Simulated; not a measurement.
Reaction (substitution at a C–C bond): `CC(C)CF` + `FCSS` → `CSSCF` + `CCCF`

Isolated molecules relaxed with PBE0-D4/def2-TZVP; ΔE leaves out vibrations. CCSD(T)/CBS adds triple-zeta CCSD(T) − MP2 to the extrapolated MP2 energy (def2 sets, frozen cores). DFT in def2-TZVPP. One conformer a species, not always the lowest.

Task: Is it downhill or uphill in electronic energy at CCSD(T)/CBS, and by how much? (Best estimate.)

Result: Computed: Nearly level: ΔE = -0.1 kJ/mol.

Task: What do these levels give: PBE-D4, r2SCAN-D4, PBE0-D4, ωB97X-V, ωB97M-V, B2PLYP, r2SCAN, MP2/def2-TZVPP, SCS-MP2/def2-TZVPP, CCSD(T)/def2-TZVPP, MP2/def2-QZVPP, HF/CBS(def2)? (Best estimate.)

Result: the program gave: PBE-D4 -6.5, r2SCAN-D4 -3.7, PBE0-D4 -3.6, ωB97X-V -0.7, ωB97M-V -0.1, B2PLYP -3.4, r2SCAN -3.9, MP2/def2-TZVPP 0.7, SCS-MP2/def2-TZVPP 0.8, CCSD(T)/def2-TZVPP 3.1, MP2/def2-QZVPP -1.2, HF/CBS(def2) -0.9 kJ/mol.

Largest T1 diagnostic among the species: 0.012.

From PBE to PBE0 (25 % exact exchange), in def2-TZVPP and without D4, ΔE moves by +3.0 kJ/mol.

Wall times of runs on species here (7 to 14 atoms): PBE-D4/def2-TZVPP single point (4 runs), 1.7 to 3 s each; CCSD(T)/def2-TZVPP single point (4 runs), 36 s to 4.7 min each. They ran on 2 to 4 threads of various Arm Neoverse and Intel Xeon processors. The hosts were shared with other jobs. The program was a development build.
